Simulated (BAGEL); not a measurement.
# HF/STO-3G (density fitting with qzvpp-jkfit) run of C2H4F2S (SMILES FC(F)CS)

What is the vertical singlet–triplet gap of C2H4F2S at HF/STO-3G (density fitting with qzvpp-jkfit)? 

The calculation is run with BAGEL 1.2.2.

29 further runs of the same task are left out: 2 that didn't finish, 27 set aside as unsound or not needed.

## (1) Starting point

C2H4F2S has 9 atoms, charge 0, and is taken as a singlet. As SMILES, `FC(F)CS`. The coordinates come from a GFN2-xTB relaxation. This is one conformer, not always the lowest.

Bond lengths: F1–C2 1.355 Å, C2–F3 1.355 Å, C2–C4 1.518 Å, C4–S5 1.821 Å, C2–H6 1.100 Å, C4–H7 1.089 Å, C4–H8 1.090 Å, S5–H9 1.331 Å. Some angles: F1–C2–F3 106.1°, F1–C2–C4 110.7°, F3–C2–C4 110.3°, C2–C4–S5 111.1°, F1–C2–H6 107.9°, F3–C2–H6 108.2°, C4–C2–H6 113.3°, C2–C4–H7 109.3°, C2–C4–H8 110.2°, S5–C4–H7 106.5°.

## (2) The energy at HF/STO-3G (density fitting with qzvpp-jkfit)

The input, calc.json:

```json
{ "bagel" : [

{
  "title" : "molecule",
  "basis" : "sto-3g",
  "df_basis" : "qzvpp-jkfit",
  "angstrom" : true,
  "geometry" : [
    { "atom" : "F", "xyz" : [       0.424230,      -0.379680,       1.610590 ] },
    { "atom" : "C", "xyz" : [       0.820440,      -0.248610,       0.321280 ] },
    { "atom" : "F", "xyz" : [       1.556360,      -1.350740,       0.039950 ] },
    { "atom" : "C", "xyz" : [      -0.380080,      -0.167190,      -0.604080 ] },
    { "atom" : "S", "xyz" : [      -1.224760,       1.437670,      -0.441220 ] },
    { "atom" : "H", "xyz" : [       1.479670,       0.630100,       0.257760 ] },
    { "atom" : "H", "xyz" : [      -0.042570,      -0.236570,      -1.636920 ] },
    { "atom" : "H", "xyz" : [      -1.077510,      -0.976460,      -0.386960 ] },
    { "atom" : "H", "xyz" : [      -1.555780,       1.291470,       0.839600 ] }
  ]
},

{
  "title" : "hf",
  "charge" : 0
},

{
  "title" : "print",
  "file" : "orbitals.molden",
  "orbitals" : true
}

]}
```

Run with:

```console
$ BAGEL_NUM_THREADS=1 BAGEL calc.json > calc.out
```

Log:

```text
* using 1 threads per process

  ===============================================================
  ===============================================================

  *** Geometry ***

  { "atom" : "F", "xyz" : [      0.801679,     -0.717491,      3.043574 ] },
  { "atom" : "C", "xyz" : [      1.550407,     -0.469805,      0.607131 ] },
  { "atom" : "F", "xyz" : [      2.941094,     -2.552529,      0.075495 ] },
  { "atom" : "C", "xyz" : [     -0.718247,     -0.315943,     -1.141546 ] },
  { "atom" : "S", "xyz" : [     -2.314461,      2.716803,     -0.833785 ] },
  { "atom" : "H", "xyz" : [      2.796171,      1.190716,      0.487096 ] },
  { "atom" : "H", "xyz" : [     -0.080446,     -0.447053,     -3.093330 ] },
  { "atom" : "H", "xyz" : [     -2.036199,     -1.845242,     -0.731248 ] },
  { "atom" : "H", "xyz" : [     -2.939998,      2.440525,      1.586614 ] },

  Number of auxiliary basis functions:      504

  Since a DF basis is specified, we compute 2- and 3-index integrals:
    o Being stored without compression. Storage requirement is 0.004 GB

  Number of basis functions:       33
  Number of electrons      :       50

    * METHOD: MOLECULE                             0.20

  *** RHF ***

  === Nuclear Repulsion ===
   235.7734427577

      * DIIS with orbital gradients will be used.

  === RHF iteration (sto-3g) ===
      0       -666.22950706          0.02069674           0.03
      1       -666.37018667          0.00571796           0.03
      2       -666.38118688          0.00113465           0.03
      3       -666.38204758          0.00019564           0.03
      4       -666.38207176          0.00004916           0.03
      5       -666.38207314          0.00000720           0.03
      6       -666.38207317          0.00000134           0.03
      7       -666.38207318          0.00000041           0.03
      8       -666.38207318          0.00000010           0.03
      9       -666.38207318          0.00000004           0.03
     10       -666.38207318          0.00000001           0.03
    * SCF iteration converged.

    * Permanent dipole moment:
           (    0.138427,    -0.130930,     0.137492) a.u.

    * METHOD: HF                                   0.39

    * METHOD: PRINT                                0.00

  ===============================================================
```

Run time: 0.7 s. Hardware: 1 thread of Arm Neoverse V1, shared host.

## (3) The triplet at the same level

The input, job.json:

```json
{ "bagel": [

{
  "title": "molecule",
  "basis": "sto-3g",
  "df_basis": "qzvpp-jkfit",
  "angstrom": true,
  "geometry": [
    { "atom": "F", "xyz": [       0.424230,      -0.379680,       1.610590 ] },
    { "atom": "C", "xyz": [       0.820440,      -0.248610,       0.321280 ] },
    { "atom": "F", "xyz": [       1.556360,      -1.350740,       0.039950 ] },
    { "atom": "C", "xyz": [      -0.380080,      -0.167190,      -0.604080 ] },
    { "atom": "S", "xyz": [      -1.224760,       1.437670,      -0.441220 ] },
    { "atom": "H", "xyz": [       1.479670,       0.630100,       0.257760 ] },
    { "atom": "H", "xyz": [      -0.042570,      -0.236570,      -1.636920 ] },
    { "atom": "H", "xyz": [      -1.077510,      -0.976460,      -0.386960 ] },
    { "atom": "H", "xyz": [      -1.555780,       1.291470,       0.839600 ] }
  ]
},

{
  "title": "uhf",
  "nopen": 2
},

{
  "title": "print",
  "file": "orbitals.molden",
  "orbitals": true
}

]}
```

Run with:

```console
$ BAGEL_NUM_THREADS=1 BAGEL job.json > job.out
```

Log:

```text
* using 1 threads per process

  ===============================================================
  ===============================================================

  *** Geometry ***

  { "atom" : "F", "xyz" : [      0.801679,     -0.717491,      3.043574 ] },
  { "atom" : "C", "xyz" : [      1.550407,     -0.469805,      0.607131 ] },
  { "atom" : "F", "xyz" : [      2.941094,     -2.552529,      0.075495 ] },
  { "atom" : "C", "xyz" : [     -0.718247,     -0.315943,     -1.141546 ] },
  { "atom" : "S", "xyz" : [     -2.314461,      2.716803,     -0.833785 ] },
  { "atom" : "H", "xyz" : [      2.796171,      1.190716,      0.487096 ] },
  { "atom" : "H", "xyz" : [     -0.080446,     -0.447053,     -3.093330 ] },
  { "atom" : "H", "xyz" : [     -2.036199,     -1.845242,     -0.731248 ] },
  { "atom" : "H", "xyz" : [     -2.939998,      2.440525,      1.586614 ] },

  Number of auxiliary basis functions:      504

  Since a DF basis is specified, we compute 2- and 3-index integrals:
    o Being stored without compression. Storage requirement is 0.004 GB

  Number of basis functions:       33
  Number of electrons      :       50

    * METHOD: MOLECULE                             0.21

  *** Open-shell HF ***

  === Nuclear Repulsion ===
   235.7734427577

      * DIIS with orbital gradients will be used.

  === UHF iteration (sto-3g) ===
      0       -665.95947257          0.03710229           0.06
      1       -666.09746480          0.01028538           0.06
      2       -666.11304584          0.00319466           0.06
      3       -666.11601281          0.00135579           0.06
      4       -666.11792091          0.00052543           0.06
      5       -666.11877898          0.00026995           0.06
      6       -666.11910352          0.00009923           0.06
      7       -666.11914419          0.00006310           0.06
      8       -666.11916594          0.00001477           0.06
      9       -666.11916708          0.00000545           0.06
     10       -666.11916721          0.00000241           0.06
     11       -666.11916725          0.00000132           0.06
     12       -666.11916727          0.00000067           0.06
     13       -666.11916727          0.00000037           0.06
     14       -666.11916727          0.00000019           0.06
     15       -666.11916727          0.00000009           0.06
     16       -666.11916727          0.00000003           0.06
     17       -666.11916727          0.00000001           0.06
     18       -666.11916727          0.00000001           0.06
    * SCF iteration converged.

    * S^2 (UHF) is 2.0153

    * Permanent dipole moment:
           (    0.719296,    -0.987019,     0.073057) a.u.

    * METHOD: UHF                                  1.24

    * METHOD: PRINT                                0.00

  ===============================================================
```

It took 1.6 s on 1 thread of Arm Neoverse V1, shared host.

## (4) Outcome

Level: HF/STO-3G (density fitting with qzvpp-jkfit).

| quantity | value |
| --- | --- |
| singlet: total energy | -666.38207 Eh |
| singlet: dipole moment | 0.60 D |
| singlet: HOMO energy | -7.48 eV |
| singlet: LUMO energy | 11.45 eV |
| singlet: HOMO–LUMO gap | 18.93 eV |
| triplet: total energy | -666.11917 Eh |
| triplet: dipole moment | 3.11 D |
| triplet: ⟨S²⟩ | 2.015 |
| vertical energy of the triplet above the singlet | 7.154 eV |

**Reading.** At this shape the triplet lies 7.15 eV (690 kJ/mol) above the singlet. In a minimal basis such a difference can be off by several eV, whatever the method.
